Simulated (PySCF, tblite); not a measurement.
# C₅H₈: deprotonation, NMR shifts, part 2 of 3

tblite 0.8.0 and PySCF 2.14.0. Atoms count from 0. The steps go on from the part before.

### 11 Single point (C5H7−, CC1(C)[C-]=C1, multiplicity 1): wB97X-D3(BJ)/ma-def2-TZVP

Geometry: PBE0-D3(BJ)/ma-def2-SVP.

The job: settings as JSON, then the geometry in Å.

```
{"job": {"kind": "sp", "xc": "wB97X", "basis": "ma-def2-TZVP", "d3": "d3bj", "grid": 2}, "charge": -1, "multiplicity": 1}
C     -0.233045     1.431551     0.076074
C     -0.091546    -0.073193    -0.079641
C      1.356648    -0.513358     0.053472
C     -1.229538    -1.010116     0.502280
C     -1.077317    -0.870377    -0.813723
H      0.179504     1.780305     1.046591
H     -1.295289     1.719959     0.043982
H      0.295924     1.998944    -0.720161
H      1.427184    -1.611266     0.006843
H      2.008623    -0.098213    -0.745438
H      1.792086    -0.190608     1.022924
H     -1.425601    -1.142244    -1.816920
```

Output:

```text
coarse grid: 9776 points
cycle   1  E = -194.7421679834  dE =  6.880e-01  |g| = 4.539e-01  |ddm| = 2.659e+00
cycle   2  E = -194.7741570650  dE = -3.199e-02  |g| = 4.059e-01  |ddm| = 4.441e+00
cycle   3  E = -194.8181194208  dE = -4.396e-02  |g| = 5.031e-02  |ddm| = 2.562e+00
cycle   4  E = -194.8187412941  dE = -6.219e-04  |g| = 3.233e-02  |ddm| = 1.614e-01
cycle   5  E = -194.8190110525  dE = -2.698e-04  |g| = 5.389e-03  |ddm| = 8.042e-02
cycle   6  E = -194.8190288101  dE = -1.776e-05  |g| = 2.921e-03  |ddm| = 5.754e-02
cycle   7  E = -194.8190326694  dE = -3.859e-06  |g| = 9.247e-04  |ddm| = 3.743e-02
final grid: 93648 points
cycle   8  E = -194.8036508476  dE = -3.874e-05  |g| = 2.313e-03  |ddm| = 8.207e-02
cycle   9  E = -194.8036520566  dE = -1.209e-06  |g| = 1.396e-03  |ddm| = 2.053e-02
cycle  10  E = -194.8036525302  dE = -4.737e-07  |g| = 2.617e-04  |ddm| = 6.494e-03
cycle  11  E = -194.8036525688  dE = -3.860e-08  |g| = 1.273e-04  |ddm| = 5.124e-03
cycle  12  E = -194.8036525750  dE = -6.180e-09  |g| = 4.160e-05  |ddm| = 1.345e-03
converged SCF energy = -194.8036525750
```

Wall time 9.2 s (1 thread of Arm Neoverse V1, shared host).

### 12 Single point (C₅H₈): wB97X-D3(BJ)/ma-def2-TZVP in dichloromethane

Geometry: PBE0-D3(BJ)/ma-def2-SVP.

The job: settings as JSON, then the geometry in Å.

```
{"job": {"kind": "sp", "xc": "wB97X", "basis": "ma-def2-TZVP", "d3": "d3bj", "grid": 2, "solvent": "dichloromethane"}, "charge": 0, "multiplicity": 1}
C     -0.238003     1.435113     0.096385
C     -0.089573    -0.071490    -0.015801
C      1.353595    -0.535985     0.061911
C     -1.191451    -0.969931     0.475569
C     -1.086907    -0.863051    -0.816548
H      0.167987     1.803921     1.053737
H     -1.293380     1.737793     0.034518
H      0.312838     1.949217    -0.709675
H      1.425252    -1.630465    -0.016954
H      1.956783    -0.094726    -0.749778
H      1.818410    -0.230648     1.014799
H     -1.696375    -1.391471     1.342224
H     -1.441175    -1.131641    -1.809576
```

Output:

```text
final grid: 99016 points
cycle   1  E = -195.4339087284  dE = -1.253e-04  |g| = 6.046e-03  |ddm| = 1.894e-01
cycle   2  E = -195.4339212497  dE = -1.252e-05  |g| = 3.436e-03  |ddm| = 3.832e-02
cycle   3  E = -195.4339245356  dE = -3.286e-06  |g| = 8.413e-04  |ddm| = 6.899e-03
cycle   4  E = -195.4339249893  dE = -4.537e-07  |g| = 3.136e-04  |ddm| = 5.901e-03
cycle   5  E = -195.4339250176  dE = -2.831e-08  |g| = 5.283e-05  |ddm| = 1.457e-03
cycle   6  E = -195.4339250192  dE = -1.548e-09  |g| = 1.203e-05  |ddm| = 1.116e-03
converged SCF energy = -195.4339250192
```

It took 9.3 s on 1 thread of Arm Neoverse V1, shared host.

### 13 Single point (C5H7−, CC1(C)[C-]=C1, multiplicity 1): wB97X-D3(BJ)/ma-def2-TZVP in dichloromethane

Geometry: PBE0-D3(BJ)/ma-def2-SVP.

The job: settings as JSON, then the geometry in Å.

```
{"job": {"kind": "sp", "xc": "wB97X", "basis": "ma-def2-TZVP", "d3": "d3bj", "grid": 2, "solvent": "dichloromethane"}, "charge": -1, "multiplicity": 1}
C     -0.233045     1.431551     0.076074
C     -0.091546    -0.073193    -0.079641
C      1.356648    -0.513358     0.053472
C     -1.229538    -1.010116     0.502280
C     -1.077317    -0.870377    -0.813723
H      0.179504     1.780305     1.046591
H     -1.295289     1.719959     0.043982
H      0.295924     1.998944    -0.720161
H      1.427184    -1.611266     0.006843
H      2.008623    -0.098213    -0.745438
H      1.792086    -0.190608     1.022924
H     -1.425601    -1.142244    -1.816920
```

Output:

```text
final grid: 93648 points
cycle   1  E = -194.8893431245  dE = -3.397e-03  |g| = 4.278e-02  |ddm| = 1.253e+00
cycle   2  E = -194.8897723760  dE = -4.293e-04  |g| = 3.569e-02  |ddm| = 3.397e-01
cycle   3  E = -194.8901184341  dE = -3.461e-04  |g| = 7.102e-03  |ddm| = 8.285e-02
cycle   4  E = -194.8901569479  dE = -3.851e-05  |g| = 3.274e-03  |ddm| = 1.138e-01
cycle   5  E = -194.8901636335  dE = -6.686e-06  |g| = 7.963e-04  |ddm| = 4.250e-02
cycle   6  E = -194.8901642577  dE = -6.243e-07  |g| = 2.982e-04  |ddm| = 1.149e-02
cycle   7  E = -194.8901643442  dE = -8.646e-08  |g| = 1.222e-04  |ddm| = 3.494e-03
cycle   8  E = -194.8901643572  dE = -1.301e-08  |g| = 3.018e-05  |ddm| = 1.298e-03
cycle   9  E = -194.8901643580  dE = -7.515e-10  |g| = 1.374e-05  |ddm| = 6.197e-04
converged SCF energy = -194.8901643580
```

It took 11 s on 1 thread of Arm Neoverse V1, shared host.

### 14 Optimising the geometry with GFN2-xTB

This step treats C5H7−, `[CH2-]C1(C)C=C1`.

The job: settings as JSON, then the geometry in Å.

```
{"job": {"kind": "relax", "xc": "GFN2-xTB", "basis": "xTB"}, "charge": -1, "multiplicity": 1}
C     -0.221800     1.429000     0.091100
C     -0.100300    -0.062800    -0.038800
C      1.371000    -0.543600     0.065100
C     -1.193900    -0.955300     0.455000
C     -1.090100    -0.866900    -0.805200
H     -1.304400     1.736100     0.025700
H      0.313300     1.955000    -0.720700
H      1.436700    -1.621400    -0.011900
H      1.965800    -0.101600    -0.751000
H      1.809100    -0.233300     1.020100
H     -1.703300    -1.395400     1.335400
H     -1.449600    -1.138400    -1.809700
```

Output:

```text
step      E/eV     max force
  0    -387.63619    4.512
  1    -387.58804    5.251
  2    -387.81095    0.957
  3    -387.83455    0.559
  4    -387.86554    0.918
  5    -387.88679    0.686
  6    -387.89901    0.261
  7    -387.91054    0.313
  8    -387.92234    0.441
  9    -387.93142    0.365
 10    -387.93789    0.229
 11    -387.94458    0.230
 12    -387.95235    0.405
 13    -387.96080    0.404
 14    -387.96748    0.238
 15    -387.97246    0.179
 16    -387.97762    0.218
 17    -387.98318    0.351
 18    -387.98856    0.350
 19    -387.99335    0.220
 20    -387.99735    0.191
 21    -388.00086    0.267
 22    -388.00432    0.289
 23    -388.00775    0.216
 24    -388.01057    0.329
 25    -388.01561    0.271
 26    -388.02488    0.291
 27    -388.02904    0.202
 28    -388.03225    0.164
 29    -388.03523    0.206
 30    -388.03854    0.224
 31    -388.04122    0.196
 32    -388.04294    0.119
 33    -388.04426    0.104
 34    -388.04563    0.115
 35    -388.04678    0.122
 36    -388.04742    0.080
 37    -388.04784    0.044
 38    -388.04824    0.048
 39    -388.04865    0.059
 40    -388.04905    0.051
 41    -388.04934    0.048
 42    -388.04953    0.044
 43    -388.04965    0.038
 44    -388.04977    0.031
 45    -388.04990    0.033
 46    -388.05000    0.030
 47    -388.05007    0.026
 48    -388.05011    0.026
 49    -388.05015    0.022
 50    -388.05021    0.030
 51    -388.05025    0.024
 52    -388.05028    0.018
 53    -388.05031    0.019
 54    -388.05036    0.033
 55    -388.05041    0.040
 56    -388.05046    0.028
 57    -388.05048    0.014
 58    -388.05050    0.014
 59    -388.05053    0.028
 60    -388.05058    0.040
 61    -388.05065    0.041
 62    -388.05073    0.027
 63    -388.05080    0.024
 64    -388.05086    0.031
 65    -388.05092    0.031
 66    -388.05098    0.023
 67    -388.05105    0.027
 68    -388.05112    0.034
 69    -388.05118    0.039
 70    -388.05122    0.028
 71    -388.05124    0.014
 72    -388.05126    0.016
 73    -388.05127    0.014
 74    -388.05128    0.010
```

Along the way: (not every step is listed) (the energy doesn't fall at every step)

```
step  energy from step 0 (eV)  largest force (eV/Å)
   0                   0.0000                4.5117
   1                   0.0482                5.2512
   2                  -0.1748                0.9570
   3                  -0.1984                0.5587
   4                  -0.2294                0.9179
   5                  -0.2506                0.6861
   6                  -0.2628                0.2613
   7                  -0.2744                0.3126
   8                  -0.2862                0.4405
  14                  -0.3313                0.2379
  20                  -0.3612                0.1910
  26                  -0.3887                0.2906
  32                  -0.4067                0.1185
  38                  -0.4121                0.0484
  44                  -0.4136                0.0309
  50                  -0.4140                0.0304
  56                  -0.4143                0.0279
  62                  -0.4145                0.0274
  68                  -0.4149                0.0337
  69                  -0.4150                0.0389
  70                  -0.4150                0.0277
  71                  -0.4151                0.0139
  72                  -0.4151                0.0155
  73                  -0.4151                0.0136
  74                  -0.4151                0.0100
```

Close pairs (by a distance rule), those that changed most:

```
  bond  before (Å)  after (Å)  change (Å)
 C3–C4       1.268      1.350      +0.083
 C0–C1       1.502      1.431      -0.072
 C0–H5       1.127      1.089      -0.039
 C1–C3       1.495      1.528      +0.033
 C1–C4       1.488      1.518      +0.031
 C1–C2       1.551      1.524      -0.027
C3–H10       1.108      1.094      -0.015
 C0–H6       1.105      1.091      -0.014
```

The final coordinates are the input of the step that follows.

### 15 Infrared spectrum with GFN2-xTB

The job: settings as JSON, then the geometry in Å.

```
{"job": {"kind": "ir", "xc": "GFN2-xTB", "basis": "xTB"}, "charge": -1, "multiplicity": 1}
C     -0.350390     1.281406     0.034308
C     -0.054618    -0.114410    -0.072869
C      1.416214    -0.504556     0.012301
C     -1.058070    -1.105925     0.514924
C     -0.983339    -1.045378    -0.831930
H     -1.333812     1.606376    -0.301153
H      0.440600     1.998816    -0.190494
H      1.526674    -1.589154     0.007946
H      1.975652    -0.094942    -0.833799
H      1.862993    -0.112605     0.928924
H     -1.888008    -1.106617     1.226971
H     -1.721486    -1.011666    -1.640108
```

Output:

```text
mode    cm-1     km/mol
  1     157.1      0.49
  2     289.8    308.86
  3     341.8      6.46
  4     353.1     34.83
  5     373.0      3.51
  6     409.4     47.56
  7     419.0    174.09
  8     617.6     51.95
  9     650.9     34.48
 10     787.7     21.62
 11     804.5     29.45
 12     929.6     33.23
 13     978.1      0.05
 14    1017.3      9.13
 15    1022.3     10.19
 16    1098.2      0.13
 17    1223.3     45.85
 18    1356.3    118.35
 19    1379.7     16.63
 20    1493.8      1.60
 21    1505.6      1.17
 22    1519.8      1.72
 23    1570.9    165.43
 24    2755.5    535.41
 25    2791.2    614.46
 26    2901.0    236.02
 27    2931.1    148.52
 28    2940.2    287.01
 29    2957.3    119.20
 30    2984.1     59.06
ZPE 242.599  H(298)-E 261.433  G(298)-E 168.239 kJ/mol  S 312.57 J/(mol K)
```

Which atoms move in the most intense modes:

```
cm⁻¹  km/mol                                 atoms
 290   308.9  C0 23 %, H6 22 %, H11 21 %, H10 17 %
 419   174.1    C0 20 %, C1 15 %, C3 15 %, H5 12 %
1571   165.4                      C4 42 %, C3 42 %
2756   535.4                    H11 69 %, H10 24 %
2791   614.5                    H10 68 %, H11 22 %
2901   236.0                               H6 89 %
2931   148.5                      H8 78 %, H9 12 %
2940   287.0                               H5 91 %
```

### 16 Geometry optimisation at PBE0-D3(BJ)/ma-def2-SVP

This step treats C5H7−, `[CH2-]C1(C)C=C1`.

Settings changed since step 15:

```diff
@@ -1,2 +1,2 @@
-{"job": {"kind": "ir", "xc": "GFN2-xTB", "basis": "xTB"}, "charge": -1, "multiplicity": 1}
+{"job": {"xc": "PBE0", "basis": "ma-def2-SVP", "d3": "d3bj", "grid": 1, "kind": "geom"}, "charge": -1, "multiplicity": 1}
 C     -0.350390     1.281406     0.034308
```

Output:

```text
step   0  E = -194.22835147  max force = 0.015862
step   1  E = -194.23090571  max force = 0.003028
step   2  E = -194.23116903  max force = 0.001835
step   3  E = -194.23129686  max force = 0.001770
step   4  E = -194.23135457  max force = 0.001262
step   5  E = -194.23136657  max force = 0.000232
optimisation converged
```

Wall time 26 s (1 thread of Arm Neoverse V1, shared host).

The steps of the relaxation:

```
step  energy from step 0 (eV)  largest force component (eV/Å)
   0                   0.0000                          0.8157
   1                  -0.0695                          0.1557
   2                  -0.0767                          0.0944
   3                  -0.0801                          0.0910
   4                  -0.0817                          0.0649
   5                  -0.0820                          0.0119
```

Close pairs (by a distance rule), those that changed most:

```
  bond  before (Å)  after (Å)  change (Å)
 C2–H9       1.092      1.106      +0.014
C3–H10       1.094      1.107      +0.013
 C2–H8       1.094      1.106      +0.013
 C1–C2       1.524      1.512      -0.012
C4–H11       1.095      1.107      +0.012
 C1–C4       1.518      1.529      +0.011
 C2–H7       1.090      1.100      +0.009
 C0–C1       1.431      1.439      +0.008
```

The final coordinates are the input of the step that follows.

| at the end point | value |
| --- | --- |
| point group (found at 0.08 Å tolerance) | Cs |
| rotational constants (GHz, main isotopes) | 7.382, 5.629, 4.047 |

### 17 Harmonic vibrations (C5H7−, [CH2-]C1(C)C=C1, multiplicity 1): PBE0-D3(BJ)/ma-def2-SVP

The job: settings as JSON, then the geometry in Å.

```
{"job": {"xc": "PBE0", "basis": "ma-def2-SVP", "d3": "d3bj", "grid": 2, "kind": "hessian"}, "charge": -1, "multiplicity": 1}
C     -0.359284     1.235098    -0.099158
C     -0.023608    -0.163727    -0.101748
C      1.437392    -0.530244     0.028707
C     -1.087293    -1.113169     0.449693
C     -0.957891    -1.079063    -0.893639
H     -1.406079     1.538759    -0.191306
H      0.404239     2.016495    -0.008381
H      1.556700    -1.623299     0.016883
H      2.024457    -0.098862    -0.804016
H      1.856766    -0.136195     0.973667
H     -1.942912    -0.956605     1.134203
H     -1.669677    -0.885110    -1.718971
```

Output:

```text
coarse grid: 9776 points
cycle   1  E = -194.0922130579  dE =  5.556e-01  |g| = 5.521e-01  |ddm| = 4.230e+00
cycle   2  E = -193.9307685531  dE =  1.614e-01  |g| = 9.107e-01  |ddm| = 1.710e+01
cycle   3  E = -194.1933075928  dE = -2.625e-01  |g| = 1.571e-01  |ddm| = 1.481e+01
cycle   4  E = -194.1996568595  dE = -6.349e-03  |g| = 6.327e-02  |ddm| = 4.600e-01
cycle   5  E = -194.2007400415  dE = -1.083e-03  |g| = 2.568e-02  |ddm| = 1.765e-01
cycle   6  E = -194.2009092616  dE = -1.692e-04  |g| = 2.336e-03  |ddm| = 5.763e-02
cycle   7  E = -194.2009109260  dE = -1.664e-06  |g| = 9.412e-04  |ddm| = 2.325e-02
final grid: 93648 points
cycle   8  E = -194.2313677934  dE = -1.659e-05  |g| = 6.030e-03  |ddm| = 1.515e-01
cycle   9  E = -194.2313581777  dE =  9.616e-06  |g| = 8.330e-03  |ddm| = 7.962e-02
cycle  10  E = -194.2313788639  dE = -2.069e-05  |g| = 8.406e-04  |ddm| = 3.936e-02
cycle  11  E = -194.2313790320  dE = -1.681e-07  |g| = 3.093e-04  |ddm| = 2.220e-03
cycle  12  E = -194.2313790573  dE = -2.527e-08  |g| = 1.287e-04  |ddm| = 1.060e-03
cycle  13  E = -194.2313790622  dE = -4.893e-09  |g| = 1.491e-05  |ddm| = 5.791e-04
cycle  14  E = -194.2313790622  dE = -6.776e-11  |g| = 5.662e-06  |ddm| = 2.192e-04
converged SCF energy = -194.2313790622

mode    cm-1
  1     199.8
  2     270.7
  3     346.2
  4     384.2
  5     386.2
  6     412.3
  7     490.1
  8     569.5
  9     679.0
 10     736.1
 11     876.0
 12     913.3
 13     981.5
 14    1000.7
 15    1033.9
 16    1095.6
 17    1272.5
 18    1301.9
 19    1363.2
 20    1434.4
 21    1440.1
 22    1468.8
 23    1531.4
 24    3001.2
 25    3007.9
 26    3059.5
 27    3071.4
 28    3132.5
 29    3142.4
 30    3238.4
ZPE 250.264  H(298)-E 268.736  G(298)-E 176.370 kJ/mol  S 309.80 J/(mol K)
```

Run time: 3.6 min. Hardware: 1 thread of Arm Neoverse V1, shared host; peak memory 2.1 GiB.

Zero-point energy 250.26 kJ/mol (xTB gave 242.60).

### 18 Single point (C5H7−, [CH2-]C1(C)C=C1, multiplicity 1): wB97X-D3(BJ)/ma-def2-TZVP

Geometry: PBE0-D3(BJ)/ma-def2-SVP.

Settings changed since step 17:

```diff
@@ -1,2 +1,2 @@
-{"job": {"xc": "PBE0", "basis": "ma-def2-SVP", "d3": "d3bj", "grid": 2, "kind": "hessian"}, "charge": -1, "multiplicity": 1}
+{"job": {"kind": "sp", "xc": "wB97X", "basis": "ma-def2-TZVP", "d3": "d3bj", "grid": 2}, "charge": -1, "multiplicity": 1}
 C     -0.359284     1.235098    -0.099158
```

Output:

```text
coarse grid: 9776 points
cycle   1  E = -194.7136558334  dE =  7.832e-01  |g| = 4.241e-01  |ddm| = 2.631e+00
cycle   2  E = -194.7441190717  dE = -3.046e-02  |g| = 3.678e-01  |ddm| = 1.631e+00
cycle   3  E = -194.7787030925  dE = -3.458e-02  |g| = 5.314e-02  |ddm| = 1.085e+00
cycle   4  E = -194.7794638479  dE = -7.608e-04  |g| = 3.365e-02  |ddm| = 3.406e-01
cycle   5  E = -194.7798368749  dE = -3.730e-04  |g| = 7.103e-03  |ddm| = 2.080e-01
cycle   6  E = -194.7798725436  dE = -3.567e-05  |g| = 3.415e-03  |ddm| = 1.236e-01
cycle   7  E = -194.7798834338  dE = -1.089e-05  |g| = 1.314e-03  |ddm| = 5.915e-02
cycle   8  E = -194.7798861479  dE = -2.714e-06  |g| = 4.578e-04  |ddm| = 2.525e-02
final grid: 93648 points
cycle   9  E = -194.7642521487  dE = -3.727e-05  |g| = 2.328e-03  |ddm| = 6.691e-02
cycle  10  E = -194.7642531910  dE = -1.042e-06  |g| = 1.728e-03  |ddm| = 1.293e-02
cycle  11  E = -194.7642539341  dE = -7.431e-07  |g| = 2.961e-04  |ddm| = 3.740e-03
cycle  12  E = -194.7642539930  dE = -5.886e-08  |g| = 1.896e-04  |ddm| = 3.279e-03
cycle  13  E = -194.7642540081  dE = -1.518e-08  |g| = 5.671e-05  |ddm| = 1.180e-03
cycle  14  E = -194.7642540150  dE = -6.873e-09  |g| = 4.537e-05  |ddm| = 1.541e-03
converged SCF energy = -194.7642540150
```

It took 10 s on 1 thread of Arm Neoverse V1, shared host.

### 19 Single point (C5H7 radical): wB97X-D3(BJ)/ma-def2-TZVP

Geometry: PBE0-D3(BJ)/ma-def2-SVP, that of another charge or spin state.

Settings changed since step 18:

```diff
@@ -1,2 +1,2 @@
-{"job": {"kind": "sp", "xc": "wB97X", "basis": "ma-def2-TZVP", "d3": "d3bj", "grid": 2}, "charge": -1, "multiplicity": 1}
+{"job": {"kind": "sp", "xc": "wB97X", "basis": "ma-def2-TZVP", "d3": "d3bj", "grid": 2}, "charge": 0, "multiplicity": 2}
 C     -0.359284     1.235098    -0.099158
```

Output:

```text
final grid: 93648 points
cycle   1  E = -194.7199297017  dE = -2.648e-02  |g| = 1.927e-01  |ddm| = 6.460e-01
cycle   2  E = -194.7280796899  dE = -8.150e-03  |g| = 1.471e-01  |ddm| = 2.789e-01
cycle   3  E = -194.7394851582  dE = -1.141e-02  |g| = 1.938e-02  |ddm| = 1.587e-01
cycle   4  E = -194.7399192280  dE = -4.341e-04  |g| = 9.343e-03  |ddm| = 5.919e-02
cycle   5  E = -194.7402229684  dE = -3.037e-04  |g| = 2.916e-03  |ddm| = 9.502e-02
cycle   6  E = -194.7402589895  dE = -3.602e-05  |g| = 1.554e-03  |ddm| = 2.948e-02
cycle   7  E = -194.7402668517  dE = -7.862e-06  |g| = 8.192e-04  |ddm| = 9.275e-03
cycle   8  E = -194.7402701476  dE = -3.296e-06  |g| = 3.513e-04  |ddm| = 4.788e-03
cycle   9  E = -194.7402707910  dE = -6.435e-07  |g| = 1.207e-04  |ddm| = 2.147e-03
cycle  10  E = -194.7402708415  dE = -5.043e-08  |g| = 4.700e-05  |ddm| = 7.705e-04
cycle  11  E = -194.7402708442  dE = -2.736e-09  |g| = 2.386e-05  |ddm| = 1.979e-04
converged SCF energy = -194.7402708442
```

It took 19 s on 1 thread of Arm Neoverse V1, shared host.

### 20 Single point (C5H7−, [CH2-]C1(C)C=C1, multiplicity 1): wB97X-D3(BJ)/ma-def2-TZVP in dichloromethane

Geometry: PBE0-D3(BJ)/ma-def2-SVP.

Settings changed since step 19:

```diff
@@ -1,2 +1,2 @@
-{"job": {"kind": "sp", "xc": "wB97X", "basis": "ma-def2-TZVP", "d3": "d3bj", "grid": 2}, "charge": 0, "multiplicity": 2}
+{"job": {"kind": "sp", "xc": "wB97X", "basis": "ma-def2-TZVP", "d3": "d3bj", "grid": 2, "solvent": "dichloromethane"}, "charge": -1, "multiplicity": 1}
 C     -0.359284     1.235098    -0.099158
```

Output:

```text
final grid: 93648 points
cycle   1  E = -194.8430812614  dE = -2.134e-03  |g| = 3.407e-02  |ddm| = 8.807e-01
cycle   2  E = -194.8433450524  dE = -2.638e-04  |g| = 2.708e-02  |ddm| = 2.124e-01
cycle   3  E = -194.8435569562  dE = -2.119e-04  |g| = 5.395e-03  |ddm| = 6.116e-02
cycle   4  E = -194.8435796160  dE = -2.266e-05  |g| = 2.387e-03  |ddm| = 7.320e-02
cycle   5  E = -194.8435844151  dE = -4.799e-06  |g| = 9.264e-04  |ddm| = 4.662e-02
cycle   6  E = -194.8435854236  dE = -1.009e-06  |g| = 4.255e-04  |ddm| = 3.437e-02
cycle   7  E = -194.8435857135  dE = -2.899e-07  |g| = 2.056e-04  |ddm| = 1.904e-02
cycle   8  E = -194.8435857904  dE = -7.685e-08  |g| = 6.968e-05  |ddm| = 7.851e-03
cycle   9  E = -194.8435858031  dE = -1.268e-08  |g| = 2.777e-05  |ddm| = 1.010e-03
cycle  10  E = -194.8435858044  dE = -1.343e-09  |g| = 1.195e-05  |ddm| = 6.055e-04
converged SCF energy = -194.8435858044
```

It took 12 s on 1 thread of Arm Neoverse V1, shared host.

(Continued in part 3 of 3.)
